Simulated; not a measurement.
The input, for the program:

```yaml
crystal:
  periodic: [false, false, false]
  atoms:
    - {symbol: Ge, position_ang: [0.000000, -0.086975, 1.033304]}
    - {symbol: Si, position_ang: [0.000000, 0.623522, -1.256992]}
    - {symbol: O, position_ang: [0.000000, -0.667282, -2.281334]}
    - {symbol: H, position_ang: [0.000000, -0.513860, -3.230336]}
basis:
  gaussian: {orbitals: STO-3G}
total_charge: 1
magnetization: {spin_polarized: false, initial_magnetization: 2}
correlation: {active_space: {window: {electrons: 2, orbitals: 5}, states: [{multiplicity: 3, weights: [1, 1, 1, 1]}], root: 2}}
```

```sh
$ dft run in.yaml --threads 1 --pin off --events-out ev --progress --plain --max-ram 2393MiB
```

Roughly how long does this take on 1 thread of Arm Neoverse V2, shared host, and how much host memory?

1.4 s wall and 0.2 GiB.

```
485 factors; integrals over basis functions are off by at most 4.4e-8 eV
mean field evaluation 1: about -65616.0983 eV, gradient 3.2e1 eV
mean field evaluation 2: about -65616.1377 eV, gradient 3.2e1 eV
mean field evaluation 4: about -65621.0096 eV, gradient 5.7e0 eV
mean field evaluation 8: about -65621.4264 eV, gradient 9.1e-2 eV
mean field evaluation 16: about -65621.0378 eV, gradient 4.8e-4 eV
mean field evaluation 32: about -65621.3900 eV, gradient 9.1e-1 eV
mean field evaluation 64: about -65621.0085 eV, gradient 1.9e0 eV
mean field -65621.42669027 eV, -2411.5429510668 hartree, gradient 1.9e-6 eV, S^2 2.000000; 10 other end points of the search recorded, 0 dependent functions left out
reference -65621.42669027 eV, -2411.5429510668 hartree; 28, 26 occupied and 5, 7 virtual orbitals, 485 factors
state -65621.50081533 eV, -2411.5456751125 hartree
state -65620.99606629 eV, -2411.5271259275 hartree
state -65619.40121577 eV, -2411.4685162518 hartree
state -65618.42065218 eV, -2411.4324812047 hartree
Total energy: -65619.40121577 eV, -2411.4685162518 hartree
```

Natural occupations, averaged over the states: 0.6772 0.5334 0.4646 0.3226 0.0021.
